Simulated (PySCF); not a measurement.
Gas-phase reaction: 2 C2HF3 ⇌ C2F4 + CH2CF2

Method: PySCF energies plus ideal-gas RRHO corrections (1 bar). † marks an energy on the PBE0/def2-TZVP geometry and frequencies; other levels use their own. MP2 and CCSD(T) freeze the core. 6-31G* has spherical d functions here. All species are closed-shell singlets. B3LYP is the form with VWN-RPA correlation. MP2 isn't extrapolated to the basis-set limit. CCSD(T) isn't extrapolated to the basis-set limit.

```csv
level,"ΔH°(298 K), kJ"
B3LYP/6-31G*,-33
CCSD(T)/def2-SVP†,[?]
CCSD(T)/def2-TZVPP†,-28
HF/def2-TZVP†,[?]
MP2/def2-TZVPP†,[?]
PBE/def2-TZVP†,-29
PBE0/def2-QZVP†,[?]
PBE0/def2-SVP†,-36
ωB97M-V/def2-TZVP†,-30
ωB97X-V/def2-TZVP†,-29
```

**Question.** Fill in the missing entries.

**Answer.** 
- CCSD(T)/def2-SVP†, ΔH°(298 K), kJ: -33
- HF/def2-TZVP†, ΔH°(298 K), kJ: -27
- MP2/def2-TZVPP†, ΔH°(298 K), kJ: -31
- PBE0/def2-QZVP†, ΔH°(298 K), kJ: -29
